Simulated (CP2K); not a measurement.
**S2F2 (SMILES FS(F)=S): Pade/SZV-MOLOPT-SR-GTH (core potential)**

What is the vertical ionisation energy of S2F2 at Pade/SZV-MOLOPT-SR-GTH (core potential)? 

Program for the calculation: CP2K 2026.2.

2 further runs of the same task are left out: 2 set aside as unsound or not needed.

## 1. The system as given

S2F2: 4 atoms, total charge 0, spin state singlet. SMILES: `FS(F)=S`. Geometry: relaxed at PBE0-D4/def2-TZVP.

Bond lengths: F1–S2 1.606 Å, S2–F3 1.606 Å, S2–S4 1.859 Å. Angles: F1–S2–F3 92.0°, F1–S2–S4 107.9°, F3–S2–S4 107.9°.

## 2. A single-point energy at Pade/SZV-MOLOPT-SR-GTH (core potential)

The input, mol.inp:

```
&GLOBAL
    PROJECT mol
    RUN_TYPE ENERGY
    PRINT_LEVEL MEDIUM
&END GLOBAL

&FORCE_EVAL
    METHOD QUICKSTEP
    &DFT
        BASIS_SET_FILE_NAME BASIS_MOLOPT
        POTENTIAL_FILE_NAME GTH_POTENTIALS
        CHARGE 0
        MULTIPLICITY 1
        &QS
            METHOD GPW
            EPS_DEFAULT 1.0E-10
        &END QS
        &MGRID
            CUTOFF 400
            REL_CUTOFF 50
            NGRIDS 4
        &END MGRID
        &POISSON
            PERIODIC NONE
            POISSON_SOLVER WAVELET
        &END POISSON
        &SCF
            SCF_GUESS ATOMIC
            EPS_SCF 1.0E-06
            MAX_SCF 80
            ADDED_MOS 3
            &DIAGONALIZATION
                ALGORITHM STANDARD
            &END DIAGONALIZATION
            &MIXING
                METHOD PULAY_MIXING
                ALPHA 0.3
                NBUFFER 8
            &END MIXING
        &END SCF
        &XC
            &XC_FUNCTIONAL PADE
            &END XC_FUNCTIONAL
        &END XC
        &PRINT
            &MOMENTS
                PERIODIC F
                REFERENCE COM
                MAX_MOMENT 1
            &END MOMENTS
            &MO ON
                ENERGIES T
                OCCUPATION_NUMBERS T
                NDIGITS 6
                &EACH
                    QS_SCF 0
                &END EACH
                ADD_LAST NUMERIC
            &END MO
            &HIRSHFELD OFF
            &END HIRSHFELD
        &END PRINT
    &END DFT
    &SUBSYS
        &CELL
            ABC [angstrom] 12.5 12.5 12.5
            PERIODIC NONE
        &END CELL
        &COORD
            F      0.734930     0.336790     1.199050
            S     -0.480890    -0.090070     0.240730
            F      0.313460    -1.382440    -0.286190
            S     -0.567510     1.135710    -1.153590
        &END COORD
        &TOPOLOGY
            &CENTER_COORDINATES
            &END CENTER_COORDINATES
        &END TOPOLOGY
        &KIND F
            BASIS_SET SZV-MOLOPT-SR-GTH-q7
            POTENTIAL GTH-PADE-q7
        &END KIND
        &KIND S
            BASIS_SET SZV-MOLOPT-SR-GTH-q6
            POTENTIAL GTH-PADE-q6
        &END KIND
    &END SUBSYS
&END FORCE_EVAL
```

Launch:

```sh
$ OMP_NUM_THREADS=1 cp2k.psmp -i mol.inp > mol.out 2>&1
```

Standard output:

```text
CP2K| version string:                                       CP2K version 2026.2
[...]
 GLOBAL| Method name                                                        CP2K
[...]
 GLOBAL| Run type                                                         ENERGY
[...]
 DFT| Spin restricted Kohn-Sham (RKS) calculation                            RKS
 DFT| Multiplicity                                                             1
[...]
 DFT| Charge                                                                   0
[...]
 FUNCTIONAL| PADE:
 QS| Method:                                                                 GPW
[...]
 QS| Density cutoff [a.u.]:                                                200.0
[...]
 QS| Relative density cutoff [a.u.]:                                        25.0
[...]
                             - Atoms:                                          4
[...]
                             - Spherical basis functions:                     16
[...]
 Number of electrons:                                                         26
[...]
     1 NoMix/Diag. 0.30E+00    2.5     0.86651146       -68.5503916373 -6.86E+01
[...]
    16 Pulay/Diag. 0.30E+00    2.0     0.00000034       -68.3692949831  4.46E-06
  *** SCF run converged in    16 steps ***
[...]
  Overlap energy of the core charge distribution:               0.00000003847400
  Self energy of the core charge distribution:               -174.86789961938717
  Core Hamiltonian energy:                                     49.65277531780044
  Hartree energy:                                              70.83052585280304
  Exchange-correlation energy:                                -13.98469657282792
  Total energy:                                               -68.36929498313762
[...]
                     Mulliken Population Analysis
 #  Atom  Element  Kind  Atomic population                           Net charge
       1     F        1          7.399517                             -0.399517
       2     S        2          5.173904                              0.826096
       3     F        1          7.399564                             -0.399564
       4     S        2          6.027015                             -0.027015
 # Total charge                             26.000000                  0.000000
[...]
  Dipole moment [Debye]
    X= -0.2446085E+01 Y=  0.9929721E+00 Z= -0.4547282E+00  Total=      2.6788252
 ENERGY| Total FORCE_EVAL ( QS ) energy [hartree]            -68.369294983137621
[...]
```

Run time: 37 s. Hardware: 1 thread of Arm Neoverse V1, shared host; peak memory 2.4 GiB.

## 3. The doublet cation, same level

The input, job.inp:

```
&FORCE_EVAL
    METHOD QUICKSTEP
    &DFT
        BASIS_SET_FILE_NAME BASIS_MOLOPT
        POTENTIAL_FILE_NAME GTH_POTENTIALS
        CHARGE 1
        MULTIPLICITY 2
        UNRESTRICTED_KOHN_SHAM T
        # Quickstep
        &QS
            METHOD GPW
            EPS_DEFAULT 1.0E-10
        &END QS
        # plane-wave cutoff in Ry
        &MGRID
            CUTOFF 400
            REL_CUTOFF 50
            NGRIDS 4
        &END MGRID
        # isolated system
        &POISSON
            PERIODIC NONE
            POISSON_SOLVER WAVELET
        &END POISSON
        &SCF
            SCF_GUESS ATOMIC
            EPS_SCF 1.0E-06
            MAX_SCF 30
            &OT
                MINIMIZER DIIS
                PRECONDITIONER FULL_ALL
            &END OT
            &OUTER_SCF
                EPS_SCF 1.0E-06
                MAX_SCF 8
            &END OUTER_SCF
        &END SCF
        &XC
            &XC_FUNCTIONAL PADE
            &END XC_FUNCTIONAL
        &END XC
        &PRINT
            &MOMENTS
                PERIODIC F
                REFERENCE COM
                MAX_MOMENT 1
            &END MOMENTS
            &MO_CUBES
                NLUMO 1
                NHOMO -1
                WRITE_CUBE F
            &END MO_CUBES
            &HIRSHFELD OFF
            &END HIRSHFELD
        &END PRINT
    &END DFT
    &SUBSYS
        # box in angstrom
        &CELL
            ABC 12.5 12.5 12.5
            PERIODIC NONE
        &END CELL
        &COORD
            F      0.734930     0.336790     1.199050
            S     -0.480890    -0.090070     0.240730
            F      0.313460    -1.382440    -0.286190
            S     -0.567510     1.135710    -1.153590
        &END COORD
        &TOPOLOGY
            &CENTER_COORDINATES
            &END CENTER_COORDINATES
        &END TOPOLOGY
        &KIND F
            BASIS_SET SZV-MOLOPT-SR-GTH-q7
            POTENTIAL GTH-PADE-q7
        &END KIND
        &KIND S
            BASIS_SET SZV-MOLOPT-SR-GTH-q6
            POTENTIAL GTH-PADE-q6
        &END KIND
    &END SUBSYS
&END FORCE_EVAL
&GLOBAL
    PROJECT job
    RUN_TYPE ENERGY
    PRINT_LEVEL MEDIUM
&END GLOBAL
```

Launch:

```sh
$ OMP_NUM_THREADS=1 cp2k.psmp -i job.inp -o job.out
```

Standard output:

```text
CP2K| version string:                                       CP2K version 2026.2
[...]
 GLOBAL| Method name                                                        CP2K
[...]
 GLOBAL| Run type                                                         ENERGY
[...]
 DFT| Spin unrestricted (spin-polarized) Kohn-Sham calculation               UKS
 DFT| Multiplicity                                                             2
[...]
 DFT| Charge                                                                   1
[...]
 FUNCTIONAL| PADE:
 QS| Method:                                                                 GPW
[...]
 QS| Density cutoff [a.u.]:                                                200.0
[...]
 QS| Relative density cutoff [a.u.]:                                        25.0
[...]
                             - Atoms:                                          4
[...]
                             - Spherical basis functions:                     16
[...]
 Number of electrons:                                                         13
[...]
     1 OT DIIS     0.15E+00    2.9     0.18732648       -66.7464676331 -6.67E+01
[...]
     7 OT DIIS     0.15E+00    2.7     0.00000033       -68.0740234853 -5.08E-10
  *** SCF run converged in     7 steps ***
[...]
  Overlap energy of the core charge distribution:               0.00000003847400
  Self energy of the core charge distribution:               -174.86789961938717
  Core Hamiltonian energy:                                     47.79181239923283
  Hartree energy:                                              72.39689763491209
  Exchange-correlation energy:                                -13.39483393853734
  Total energy:                                               -68.07402348530556
[...]
                     Mulliken Population Analysis
 #  Atom  Element  Kind  Atomic population (alpha,beta) Net charge  Spin moment
       1     F        1         3.661432     3.615148    -0.276580     0.046284
       2     S        2         2.492415     2.445801     1.061784     0.046613
       3     F        1         3.661447     3.615186    -0.276633     0.046262
       4     S        2         3.184706     2.323865     0.491429     0.860841
 # Total charge and spin       13.000000    12.000000     1.000000     1.000000
[...]
  Dipole moment [Debye]
    X= -0.2985660E+01 Y=  0.2390821E+01 Z= -0.1919625E+01  Total=      4.2796202
[...]
 HOMO - LUMO gap [eV] :    0.768433
 ENERGY| Total FORCE_EVAL ( QS ) energy [hartree]            -68.074023485305560
[...]
```

It took 1.7 min on 1 thread of Arm Neoverse V1, shared host; peak memory 1.4 GiB.

## 4. Results

Level: Pade/SZV-MOLOPT-SR-GTH (core potential).

| quantity | value |
| --- | --- |
| singlet S2F2: total energy | -68.36929 Eh |
| singlet S2F2: dipole moment | 2.68 D |
| singlet S2F2: HOMO energy | -3.48 eV |
| singlet S2F2: LUMO energy | 0.08 eV |
| singlet S2F2: HOMO–LUMO gap | 3.56 eV |
| doublet cation: total energy | -68.07402 Eh |
| doublet cation: HOMO energy (highest over α and β) | -13.29 eV |
| doublet cation: LUMO energy (lowest over α and β) | -12.52 eV |
| doublet cation: ⟨S²⟩ | 0.753 |
| vertical ionisation energy (to the doublet cation) | 8.035 eV |

What this shows: The vertical ionisation energy comes to 8.03 eV (185 kcal/mol). The negative HOMO energy of the first species, 3.48 eV, lies 4.55 eV below that difference. In a minimal basis such a difference can be off by several eV, whatever the method.
